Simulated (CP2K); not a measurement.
**C2H7P (dimethylphosphine): PBE/TZV2P-MOLOPT-PBE-GTH (core potential)**

What is the energy change on altering one bond length of C2H7P (dimethylphosphine) at PBE/TZV2P-MOLOPT-PBE-GTH (core potential)? 

Program for the calculation: CP2K 2026.2.

## Step 1: The structure to begin with

C2H7P: 10 atoms, total charge 0, spin state singlet. SMILES: `CPC`. Geometry: relaxed at PBE0-D4/def2-TZVP.

Bond lengths: C1–P2 1.844 Å, P2–C3 1.844 Å, C1–H4 1.092 Å, C1–H5 1.092 Å, C1–H6 1.092 Å, P2–H7 1.422 Å, C3–H8 1.092 Å, C3–H9 1.092 Å, C3–H10 1.092 Å. Some angles: C1–P2–C3 100.2°, C1–P2–H7 97.1°, C3–P2–H7 97.1°, P2–C1–H4 113.1°, P2–C1–H5 109.3°, P2–C1–H6 108.8°, P2–C3–H8 108.8°, P2–C3–H9 109.3°, P2–C3–H10 113.1°, H4–C1–H5 109.1°.

## Step 2: The energy at PBE/TZV2P-MOLOPT-PBE-GTH (core potential)

The input, run.inp:

```
&GLOBAL
  PROJECT run
  RUN_TYPE ENERGY
  PRINT_LEVEL MEDIUM
&END GLOBAL

&FORCE_EVAL
  METHOD QS
  &DFT
    BASIS_SET_FILE_NAME BASIS_MOLOPT_UZH
    POTENTIAL_FILE_NAME POTENTIAL_UZH
    &QS
      METHOD GPW
      EPS_DEFAULT 1.0E-10
    &END QS
    &MGRID
      CUTOFF 400
      REL_CUTOFF 50
      NGRIDS 4
    &END MGRID
    &POISSON
      PERIODIC NONE
      POISSON_SOLVER MULTIPOLE
    &END POISSON
    &SCF
      SCF_GUESS ATOMIC
      EPS_SCF 1.0E-06
      MAX_SCF 30
      &OT
        MINIMIZER DIIS
        PRECONDITIONER FULL_SINGLE_INVERSE
      &END OT
      &OUTER_SCF
        EPS_SCF 1.0E-06
        MAX_SCF 5
      &END OUTER_SCF
    &END SCF
    &XC
      &XC_FUNCTIONAL PBE
      &END XC_FUNCTIONAL
    &END XC
    &PRINT
      &MOMENTS
        PERIODIC F
        REFERENCE COM
        MAX_MOMENT 1
      &END MOMENTS
      &MO_CUBES
        NLUMO 1
        NHOMO -1
        WRITE_CUBE F
      &END MO_CUBES
      &HIRSHFELD OFF
      &END HIRSHFELD
    &END PRINT
  &END DFT
  &SUBSYS
    &CELL
      ABC 10.4 9.8 10.7
      PERIODIC NONE
    &END CELL
    &COORD
      C      4.333165     5.611790     4.367385
      P      5.914795     5.901030     5.269525
      C      5.922905     4.438320     6.391795
      H      4.227845     4.587270     4.004895
      H      4.269565     6.297910     3.520615
      H      3.499505     5.836120     5.036595
      H      6.782155     5.365880     4.278185
      H      5.182255     4.594140     7.179385
      H      6.900495     4.355840     6.870695
      H      5.697875     3.502090     5.877045
    &END COORD
    &KIND C
      BASIS_SET TZV2P-MOLOPT-PBE-GTH-q4
      POTENTIAL GTH-PBE-q4
    &END KIND
    &KIND P
      BASIS_SET TZV2P-MOLOPT-PBE-GTH-q5
      POTENTIAL GTH-PBE-q5
    &END KIND
    &KIND H
      BASIS_SET TZV2P-MOLOPT-PBE-GTH-q1
      POTENTIAL GTH-PBE-q1
    &END KIND
  &END SUBSYS
&END FORCE_EVAL
```

Launch:

```console
$ OMP_NUM_THREADS=1 cp2k.psmp -i run.inp -o run.out
```

Standard output:

```text
CP2K| version string:                                       CP2K version 2026.2
[...]
 GLOBAL| Method name                                                        CP2K
[...]
 GLOBAL| Run type                                                         ENERGY
[...]
 DFT| Spin restricted Kohn-Sham (RKS) calculation                            RKS
 DFT| Multiplicity                                                             1
[...]
 DFT| Charge                                                                   0
[...]
 FUNCTIONAL| PBE:
 QS| Method:                                                                 GPW
[...]
 QS| Density cutoff [a.u.]:                                                200.0
[...]
 QS| Relative density cutoff [a.u.]:                                        25.0
[...]
                             - Atoms:                                         10
[...]
                             - Spherical basis functions:                    185
[...]
 Number of electrons:                                                         20
[...]
     1 OT DIIS     0.80E-01    1.1     0.11493723       -19.2755154549 -1.93E+01
[...]
     5 OT DIIS     0.80E-01    1.1     0.00000095       -22.1201068998 -1.14E-09
  *** SCF run converged in     5 steps ***
[...]
  Overlap energy of the core charge distribution:               0.00000186068940
  Self energy of the core charge distribution:                -52.90358400445968
  Core Hamiltonian energy:                                     15.45837959982088
  Hartree energy:                                              23.01241937929003
  Exchange-correlation energy:                                 -7.68732373515957
  Total energy:                                               -22.12010689981895
[...]
                     Mulliken Population Analysis
 #  Atom  Element  Kind  Atomic population                           Net charge
       1     C        1          3.952315                              0.047685
       2     P        2          5.042730                             -0.042730
       3     C        1          3.952151                              0.047849
       4     H        3          1.012262                             -0.012262
       5     H        3          0.983972                              0.016028
       6     H        3          1.000374                             -0.000374
       7     H        3          1.060678                             -0.060678
       8     H        3          1.000457                             -0.000457
       9     H        3          0.983670                              0.016330
      10     H        3          1.011390                             -0.011390
 # Total charge                             20.000000                 -0.000000
[...]
  Dipole moment [Debye]
    X= -0.6720163E+00 Y= -0.1204195E+01 Z= -0.1496828E+00  Total=      1.3871184
[...]
 HOMO - LUMO gap [eV] :    5.804238
 ENERGY| Total FORCE_EVAL ( QS ) energy [hartree]            -22.120106899818950
[...]
```

Run time: 41 s. Hardware: 1 thread of Arm Neoverse V2, shared host; peak memory 0.83 GiB.

## Step 3: The distorted shape

The input, job.inp:

```
&GLOBAL
    PROJECT job
    RUN_TYPE ENERGY
    PRINT_LEVEL MEDIUM
&END

&FORCE_EVAL
    METHOD Quickstep
    &DFT
        BASIS_SET_FILE_NAME BASIS_MOLOPT_UZH
        POTENTIAL_FILE_NAME POTENTIAL_UZH
        CHARGE 0
        MULTIPLICITY 1
        &QS
            METHOD GPW
            EPS_DEFAULT 1.0E-10
        &END
        &MGRID
            CUTOFF 400
            REL_CUTOFF 50
            NGRIDS 4
        &END
        &POISSON
            PERIODIC NONE
            POISSON_SOLVER MULTIPOLE
        &END
        &SCF
            SCF_GUESS ATOMIC
            EPS_SCF 1.0E-06
            MAX_SCF 40
            &OT ON
                MINIMIZER DIIS
                PRECONDITIONER FULL_SINGLE_INVERSE
            &END
            &OUTER_SCF
                EPS_SCF 1.0E-06
                MAX_SCF 10
            &END
        &END
        &XC
            &XC_FUNCTIONAL PBE
            &END
        &END
        &PRINT
            &MOMENTS
                PERIODIC F
                REFERENCE COM
                MAX_MOMENT 1
            &END
            &MO_CUBES
                NLUMO 5
                NHOMO -1
                WRITE_CUBE F
            &END
            &HIRSHFELD OFF
            &END
        &END
    &END
    &SUBSYS
        &CELL
            ABC [angstrom] 11.4 9.8 10.7
            PERIODIC NONE
        &END
        &COORD
            C      0.060505     0.293553    -1.715284
            P      1.642135     0.582793    -0.813144
            C      1.650245    -0.879917     0.309126
            H     -0.044815    -0.730967    -2.077774
            H     -0.003095     0.979673    -2.562054
            H     -1.773550     0.787080    -0.243020
            H      2.509495     0.047643    -1.804484
            H      0.909595    -0.724097     1.096716
            H      2.627835    -0.962397     0.788026
            H      1.425215    -1.816147    -0.205624
        &END
        &TOPOLOGY
            &CENTER_COORDINATES
            &END
        &END
        &KIND C
            BASIS_SET TZV2P-MOLOPT-PBE-GTH-q4
            POTENTIAL GTH-PBE-q4
        &END
        &KIND P
            BASIS_SET TZV2P-MOLOPT-PBE-GTH-q5
            POTENTIAL GTH-PBE-q5
        &END
        &KIND H
            BASIS_SET TZV2P-MOLOPT-PBE-GTH-q1
            POTENTIAL GTH-PBE-q1
        &END
    &END
&END
```

Launch:

```console
$ OMP_NUM_THREADS=1 cp2k.psmp job.inp > job.out
```

Standard output:

```text
CP2K| version string:                                       CP2K version 2026.2
[...]
 GLOBAL| Method name                                                        CP2K
[...]
 GLOBAL| Run type                                                         ENERGY
[...]
 DFT| Spin restricted Kohn-Sham (RKS) calculation                            RKS
 DFT| Multiplicity                                                             1
[...]
 DFT| Charge                                                                   0
[...]
 FUNCTIONAL| PBE:
 QS| Method:                                                                 GPW
[...]
 QS| Density cutoff [a.u.]:                                                200.0
[...]
 QS| Relative density cutoff [a.u.]:                                        25.0
[...]
                             - Atoms:                                         10
[...]
                             - Spherical basis functions:                    185
[...]
 Number of electrons:                                                         20
[...]
     1 OT DIIS     0.80E-01    1.4     0.12077341       -19.3239688397 -1.93E+01
[...]
     4 OT DIIS     0.80E-01    1.5     0.00000040       -21.9556618878 -1.66E-10
  *** SCF run converged in     4 steps ***
[...]
  Overlap energy of the core charge distribution:               0.00000155856464
  Self energy of the core charge distribution:                -52.90358400445968
  Core Hamiltonian energy:                                     15.08378830838919
  Hartree energy:                                              23.35481619488297
  Exchange-correlation energy:                                 -7.49068394517791
  Total energy:                                               -21.95566188780080
[...]
                     Mulliken Population Analysis
 #  Atom  Element  Kind  Atomic population                           Net charge
       1     C        1          4.039359                             -0.039359
       2     P        2          4.999366                              0.000634
       3     C        1          3.950191                              0.049809
       4     H        3          0.981519                              0.018481
       5     H        3          0.955922                              0.044078
       6     H        3          1.046542                             -0.046542
       7     H        3          1.045887                             -0.045887
       8     H        3          0.984360                              0.015640
       9     H        3          0.986221                              0.013779
      10     H        3          1.010632                             -0.010632
 # Total charge                             20.000000                 -0.000000
[...]
  Dipole moment [Debye]
    X=  0.7988084E+00 Y= -0.1460338E+01 Z= -0.6517736E+00  Total=      1.7875939
[...]
 HOMO - LUMO gap [eV] :    1.714725
 ENERGY| Total FORCE_EVAL ( QS ) energy [hartree]            -21.955661887800797
[...]
```

Wall time 66 s (1 thread of Arm Neoverse V2, shared host); peak memory 0.93 GiB.

## Step 4: Results

At PBE/TZV2P-MOLOPT-PBE-GTH (core potential):

```
                                                         quantity         value
                                        first shape: total energy  -22.12011 Eh
                                       first shape: dipole moment        1.39 D
                                         first shape: HOMO energy      -5.49 eV
                                         first shape: LUMO energy       0.31 eV
                                       first shape: HOMO–LUMO gap       5.80 eV
                                    distorted shape: total energy  -21.95566 Eh
                                   distorted shape: dipole moment        1.79 D
                                     distorted shape: HOMO energy      -5.77 eV
                                     distorted shape: LUMO energy      -4.06 eV
                                   distorted shape: HOMO–LUMO gap       1.71 eV
energy change with the C1–H6 bond stretched from 1.092 to 2.403 Å      4.475 eV
```

In words: One bond (distorted shape) is far stretched, which a spin-restricted single reference describes badly; a broken-symmetry solution may lie lower. With the C1–H6 bond stretched from 1.092 to 2.403 Å the energy rises by 4.47 eV (103 kcal/mol). The first shape isn't relaxed at this level, so the change isn't measured from a minimum. A restricted reference can't describe the breaking bond well at this length.
